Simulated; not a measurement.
# SiNH3F− (SMILES N[SiH-]F) at 6 levels

Wanted: a comparison of 6 runs (B2PLYP/STO-3G, CAM-B3LYP/STO-3G, r2SCAN0/STO-3G, MP2/STO-3G, UMP2/STO-3G, FCI/STO-3G) of SiNH3F−. 

The calculation is run with an electronic-structure code.

2 further runs of the same task are left out: 2 that didn't finish.

### Step 1. The system as given

SiNH3F−: 6 atoms, total charge -1, spin state singlet. SMILES: `N[SiH-]F`. The H4–N1 distance was set to 2.028 Å, away from the relaxed value. At this shape a bond of the SMILES string is far longer than usual.

Bond lengths: N1–Si2 1.786 Å, Si2–F3 1.719 Å, N1–H5 1.021 Å, Si2–H6 1.560 Å. Angles: N1–Si2–F3 97.4°, N1–Si2–H6 102.8°, F3–Si2–H6 93.1°, Si2–N1–H5 115.3°.

### Step 2. A single-point energy at B2PLYP/STO-3G (run 1)

in.yaml reads:

```yaml
crystal:
  periodic: [false, false, false]
  atoms:
    - {symbol: "N", position_ang: [0.008833, -0.631453, -0.839146]}
    - {symbol: Si, position_ang: [0.696703, -1.268203, 0.681244]}
    - {symbol: F, position_ang: [2.058873, -2.058343, -0.007416]}
    - {symbol: H, position_ang: [-1.421390, 0.759670, -0.473570]}
    - {symbol: H, position_ang: [0.683033, -0.208043, -1.479156]}
    - {symbol: H, position_ang: [1.549473, -0.071393, 1.204114]}
basis:
  gaussian: {orbitals: STO-3G}
total_charge: -1
hamiltonian: {xc: {name: B2PLYP}}
correlation: {frozen_orbitals: {F: 1, H: 0, "N": 1, Si: 5}}
accuracy: high
```

Run with:

```console
$ dft run in.yaml --threads 1 --pin off --max-ram 2610MiB --events-out events.jsonl --progress --plain --runs-dir runs
```

The program printed:

```text
Warning: RAYON_NUM_THREADS=1 ignored (pool sized by the plan → 1); use --threads N
Functional definition: B2PLYP
  name "B2PLYP"
  parameter a = 0.53
  parameter c = 0.27
  exchange = (1 - a)*b88_x + a*exact_x
  correlation = (1 - c)*lyp_c + c*(mp2_os + mp2_ss)
407 factors; integrals over basis functions are off by at most 3.5e-8 eV
mean field evaluation 1: about -11951.0724 eV, gradient 3.4e1 eV
mean field evaluation 2: about -11951.1159 eV, gradient 3.4e1 eV
mean field evaluation 4: about -11959.6483 eV, gradient 1.8e1 eV
mean field evaluation 8: about -11961.7502 eV, gradient 2.5e-1 eV
mean field evaluation 16: about -11961.7226 eV, gradient 1.3e-4 eV
mean field -11961.72258017 eV, -439.5851968745 hartree, gradient 2.4e-8 eV, S^2 0.000000; 1 other end points of the search recorded, 0 dependent functions left out; unrestricted orbitals would lower it
7 core orbitals not correlated: weight in the atoms' cores, before any rotation towards them, 1.000 or more for the frozen orbitals, at most 0.000 for the correlated occupied ones
reference -11961.72259809 eV, -439.5851975332 hartree; 10, 10 occupied and 5, 5 virtual orbitals, 407 factors
second order -5.86160961 eV of doubles, -0.00000000 eV of singles
Total energy: -11963.30523269 eV, -439.6433582818 hartree
```

It took 2.4 s on 1 thread of Arm Neoverse V1, shared host; peak memory 0.1 GiB.

### Step 3. The energy at CAM-B3LYP/STO-3G (run 2)

run.yaml reads:

```yaml
crystal:
  periodic: [false, false, false]
  atoms:
    - {symbol: "N", position_ang: [0.008833, -0.631453, -0.839146]}
    - {symbol: Si, position_ang: [0.696703, -1.268203, 0.681244]}
    - {symbol: F, position_ang: [2.058873, -2.058343, -0.007416]}
    - {symbol: H, position_ang: [-1.421390, 0.759670, -0.473570]}
    - {symbol: H, position_ang: [0.683033, -0.208043, -1.479156]}
    - {symbol: H, position_ang: [1.549473, -0.071393, 1.204114]}
basis:
  gaussian:
    orbitals: STO-3G
total_charge: -1
hamiltonian:
  xc: {name: CAM-B3LYP}
accuracy: high
```

Run with:

```console
$ dft run run.yaml --threads 1 --pin off --max-ram 2610MiB --events-out events.jsonl --progress --plain --runs-dir runs
```

The program printed:

```text
Warning: RAYON_NUM_THREADS=1 ignored (pool sized by the plan → 1); use --threads N
Functional definition: CAM-B3LYP
  name "CAM-B3LYP"
  parameter alpha = 0.19
  parameter beta = 0.46
  parameter omega = 0.33/bohr
  parameter ac = 0.81
  exchange = (1 - alpha - beta)*b88_x + beta*b88_x_sr(omega) + alpha*exact_x + beta*exact_x_lr(omega)
  correlation = (1 - ac)*vwn5_c + ac*lyp_c
407 factors; integrals over basis functions are off by at most 3.5e-8 eV
179 factors; integrals over basis functions are off by at most 1.1e-9 eV
mean field evaluation 1: about -11954.3947 eV, gradient 4.3e1 eV
mean field evaluation 2: about -11910.8364 eV, gradient 1.2e2 eV
mean field evaluation 4: about -11967.4975 eV, gradient 2.8e1 eV
mean field evaluation 8: about -11970.2076 eV, gradient 2.6e-1 eV
mean field evaluation 16: about -11970.1796 eV, gradient 1.5e-4 eV
mean field -11970.17962370 eV, -439.8959874918 hartree, gradient 3.4e-8 eV, S^2 0.000000; 0 other end points of the search recorded, 0 dependent functions left out
reference -11970.17963723 eV, -439.8959879890 hartree; 17, 17 occupied and 5, 5 virtual orbitals, 407 factors
Total energy: -11970.17963723 eV, -439.8959879890 hartree
```

Run time: 1.8 s. Hardware: 1 thread of Arm Neoverse V1, shared host; peak memory 0.1 GiB.

Runs 3 to 5 aren't shown in full; the table further down has their settings and results.

### Step 4. A single-point energy at FCI/STO-3G (run 6)

molecule.yaml reads:

```yaml
basis:
  gaussian:
    orbitals: STO-3G
crystal:
  periodic: [false, false, false]
  atoms:
    - symbol: "N"
      position_ang: [0.008833, -0.631453, -0.839146]
    - symbol: Si
      position_ang: [0.696703, -1.268203, 0.681244]
    - symbol: F
      position_ang: [2.058873, -2.058343, -0.007416]
    - symbol: H
      position_ang: [-1.421390, 0.759670, -0.473570]
    - symbol: H
      position_ang: [0.683033, -0.208043, -1.479156]
    - symbol: H
      position_ang: [1.549473, -0.071393, 1.204114]
total_charge: -1
correlation:
  method: fci
  frozen_orbitals: {F: 1, H: 0, "N": 1, Si: 5}
accuracy: high
```

Run with:

```console
$ dft run molecule.yaml --threads 1 --pin off --max-ram 2610MiB --events-out events.jsonl --progress --plain --runs-dir runs
```

The program printed, cut to the lines that bear on the results:

```text
Warning: RAYON_NUM_THREADS=1 ignored (pool sized by the plan → 1); use --threads N
Functional definition: HF
  name "HF"
[...]
407 factors; integrals over basis functions are off by at most 3.5e-8 eV
[...]
mean field -11937.35156777 eV, -438.6895786881 hartree, gradient 2.4e-8 eV, S^2 0.000000; 1 other end points of the search recorded, 0 dependent functions left out; unrestricted orbitals would lower it
[...]
unrestricted determinant -11940.27356594 eV, -438.7969601403 hartree, S^2 0.9310
7 core orbitals not correlated: weight in the atoms' cores, before any rotation towards them, 1.000 or more for the frozen orbitals, at most 0.000 for the correlated occupied ones
reference -11937.35156777 eV, -438.6895786881 hartree; 10, 10 occupied and 5, 5 virtual orbitals, 407 factors
state -11943.31251123 eV, -438.9086393198 hartree
Total energy: -11943.31251123 eV, -438.9086393198 hartree
```

It took 80 s on 1 thread of Arm Neoverse V1, shared host; peak memory 0.72 GiB.

### Step 5. All runs side by side

```
run             level  frozen core orbitals  energy (Eh)  wall time
  1     B2PLYP/STO-3G                     7  -439.643358      2.4 s
  2  CAM-B3LYP/STO-3G                     –  -439.895988      1.8 s
  3    r2SCAN0/STO-3G                     –  -439.909255      3.6 s
  4        MP2/STO-3G                     7  -438.835442     0.24 s
  5       UMP2/STO-3G                     7  -438.865170     0.42 s
  6        FCI/STO-3G                     7  -438.908639       80 s
```

### Step 6. Summary of results

| quantity | value |
| --- | --- |
| run 6: total energy | -438.90864 Eh |
| run 6: correlation energy (7 core orbitals frozen) | -219.1 mEh |

In words: Against full CI in this basis: MP2 +73.2 mEh; UMP2 +43.5 mEh. Totals of different functionals can't be ranked against each other. In runs 1, 4 the log says that unrestricted orbitals would lower the reference, so the values rest on an unstable closed-shell determinant (other closed-shell runs at this shape may share the fault). In runs 1, 2, 3, 4, 5, 6 the basis is minimal, so the values are rough. Spin contamination of the reference: run 5 ⟨S²⟩ = 0.93. Where it is this large, the reference is a mixture of spin states, and values that rest on it are in doubt. All runs together took 89 s, the longest 80 s.
